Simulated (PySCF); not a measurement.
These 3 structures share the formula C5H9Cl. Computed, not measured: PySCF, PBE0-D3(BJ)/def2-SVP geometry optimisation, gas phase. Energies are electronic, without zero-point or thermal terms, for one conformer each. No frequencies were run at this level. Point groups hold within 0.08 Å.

**Question.** Order them by energy at this level, lowest first, and give relative energies in kcal/mol.
A. `[CH2:1]=[CH:2][C@@H:3]([CH3:4])[CH2:5][Cl:6]` with C1–C2–C3–C4 121°, C2–C3–C5–Cl6 175° (4-chloro-3-methyl-1-butene)
B. `[Cl:1][CH:2]1[CH2:3][CH2:4][CH2:5][CH2:6]1` with Cl1–C2–C3–C4 78°, C2–C3–C4–C5 24°, C3–C4–C5–C6 0°, C4–C5–C6–C2 -24°
C. `[CH3:1][CH:2]([CH3:3])/[CH:4]=[CH:5]/[Cl:6]` with C1–C2–C4–C5 118°

**Answer.** B (0.0), C (21.1), A (22.6).

As drawn, the highest has a C=C bond outside aromatic rings, which the lowest lacks. Neighbours under 2.5 kcal/mol apart (CC(C)/C=C/Cl and C=C[C@@H](C)CCl) can change places with a better method, another conformer or zero-point energy.

```csv
SMILES,E (Eh),E rel (kcal/mol),dipole (D),point group,"A, B, C (MHz)"
ClC1CCCC1,-655.49845,0.0,1.99,Cs,"4557, 2306, 2094"
CC(C)/C=C/Cl,-655.46479,21.1,1.83,Cs,"7213, 1120, 1031"
C=C[C@@H](C)CCl,-655.46237,22.6,1.73,C1,"5795, 1411, 1230"
```

Time and hardware: 3 timed runs behind this (PBE0-D3(BJ)/def2-SVP geometry optimisation; inputs of 15 atoms) took 33 to 56 s of wall time each, on one thread of Arm Neoverse V1 (where recorded). Some hosts were shared with other jobs, which can slow a run.
